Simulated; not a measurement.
C4H5⁺, relaxed as a singlet with RKS PBE-D4/def2-SVP, starting from the GFN1-xTB geometry. Force threshold 0.02 eV/Å.

Another isomer (singlet) lies 0.44 eV lower at PBE0-D4/def2-TZVP; other spin states weren't run for this one.

Start:

| atom | x (Å) | y (Å) | z (Å) |
| --- | --- | --- | --- |
| C1 | -0.3807 | -0.1009 | 0.7882 |
| C2 | 0.4545 | -0.2665 | -0.7076 |
| C3 | 0.0572 | 1.0282 | -0.0826 |
| C4 | -0.5358 | -1.0761 | -0.1804 |
| H5 | -0.2127 | -0.2143 | 1.8537 |
| H6 | -0.8941 | -2.0878 | -0.2677 |
| H7 | 1.4336 | -0.5392 | -1.0861 |
| H8 | 0.8289 | 1.7105 | 0.2734 |
| H9 | -0.7510 | 1.5461 | -0.5910 |

Estimate the energy that the relaxation releases and the steps that it takes.

6.4 kJ/mol, in 5 steps; 2.8 s on 4 threads of Arm Neoverse V2 on a shared host. No frequencies were taken in this run, so the end may be a saddle point.

Does the start keep its bonding and symmetry?

By distances, no bond broke or formed. The bond that changes most is C2–H7, from 1.08 to 1.11 Å (atoms count from 1). Point group Cs at the start, Cs at the end, both within 0.05 Å.

Predict the relaxed structure.


Cartesian coordinates in Å:
```
C -0.403 -0.092 0.787
C 0.444 -0.260 -0.726
C 0.062 1.051 -0.082
C -0.552 -1.078 -0.189
H -0.238 -0.230 1.875
H -0.853 -2.134 -0.240
H 1.436 -0.562 -1.117
H 0.860 1.719 0.291
H -0.756 1.586 -0.599
```
Bond lengths: 5 × C–C 1.40 to 1.74 Å; 5 × C–H 1.10 to 1.11 Å.
